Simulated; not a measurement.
Breaking the Si2–F1 bond in SiF4 (SMILES F[Si](F)(F)F) (multiplicity 1 held, fragments rigid). Energies count from the point at 1.567 Å.
Geometry at that point (charge 0, multiplicity 1):
```tsv
atom	x (Å)	y (Å)	z (Å)
F	0.4310	1.1593	-0.9627
Si	0.0000	0.0000	0.0000
F	-0.5503	0.6076	1.3359
F	-1.1193	-0.8581	-0.6838
F	1.2386	-0.9089	0.3107
```

R- and RO- levels are restricted; in cc, def2 and unpolarised 6-31G sets they are followed outwards from rest. U- levels take the lowest unrestricted solution at each point, which mixes spins at long bonds. Curves can end on different states.

Correlated levels freeze the cores.

Codes used: the program.

Energies in kJ/mol.

```csv
R (Å),R-HF/cc-pV(D+d)Z,R-SCS-MP2/cc-pV(D+d)Z,U-CCSD/cc-pV(D+d)Z,U-CCSD(T)/cc-pV(D+d)Z
1.254,374,410,405,408
1.411,69,85,83,84
1.567,0,0,0,0
1.724,37,23,25,23
1.881,120,93,97,94
2.116,271,226,233,226
2.351,418,355,366,357
2.743,623,526,535,524
3.135,779,639,607,607
3.605,915,708,625,629
4.232,1030,698,628,632
5.016,1106,590,628,633
```

Doubts at one or more of the structures used: a restricted determinant that unrestricted orbitals would lower (R-HF/cc-pV(D+d)Z, R-SCS-MP2/cc-pV(D+d)Z); a spin-contaminated determinant (U-CCSD/cc-pV(D+d)Z, U-CCSD(T)/cc-pV(D+d)Z); T1 above 0.05 (U-CCSD/cc-pV(D+d)Z, U-CCSD(T)/cc-pV(D+d)Z); the program's own flag: other amplitudes (U-CCSD/cc-pV(D+d)Z, U-CCSD(T)/cc-pV(D+d)Z).
